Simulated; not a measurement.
Input (B2PLYP/def2-TZVPD):

Input:
```yaml
crystal:
  periodic: [false, false, false]
  atoms:
    - {symbol: C, position_ang: [-0.01154166, -0.76556749, 0.93697059]}
    - {symbol: C, position_ang: [-0.00055164, 0.59711357, 0.84098915]}
    - {symbol: C, position_ang: [-0.00224906, -0.80264408, -0.63844868]}
    - {symbol: C, position_ang: [0.00981811, 0.75689114, -0.66431055]}
    - {symbol: H, position_ang: [0.00073468, 1.37849926, 1.61112035]}
    - {symbol: H, position_ang: [-0.88855296, -1.26186408, -1.10165642]}
    - {symbol: H, position_ang: [0.88250307, -1.27538941, -1.09089155]}
    - {symbol: H, position_ang: [0.90183037, 1.21523446, -1.12950488]}
    - {symbol: H, position_ang: [-0.86936967, 1.22876090, -1.14027063]}
basis:
  gaussian:
    orbitals: def2-TZVPD
hamiltonian:
  xc: {name: B2PLYP}
total_charge: -1
magnetization: {spin_polarized: false}
correlation: {electrons: outside_noble_gas}
```

Output:

```
WARN dft: RAYON_NUM_THREADS=4 ignored (pool sized by the plan → 4); use --threads N
Functional definition: B2PLYP
integrals: 0.30 GiB planned
1316 factors; integrals over basis functions are off by at most 1.2e-3 eV
mean field: 1.04 GiB planned
mean field evaluation 1: about -4215.3236 eV, gradient 2.9e1 eV
mean field evaluation 2: about -4215.3247 eV, gradient 2.9e1 eV
mean field evaluation 4: about -4217.7508 eV, gradient 4.1e0 eV
mean field evaluation 8: about -4217.7979 eV, gradient 4.7e-1 eV
mean field evaluation 16: about -4217.7986 eV, gradient 2.5e-4 eV
mean field -4217.79861903 eV, -155.0012403227 hartree, gradient 8.4e-6 eV, S^2 0.000000; 0 other end points of the search recorded, 0 dependent functions left out
4 core orbitals not correlated
reference -4217.79879664 eV, -155.0012468499 hartree; 11, 11 occupied and 178, 178 virtual orbitals, 1316 factors
second order -22.07226903 eV of doubles, -0.00000000 eV of singles
Total energy: -4223.75830928 eV, -155.2202548999 hartree
```
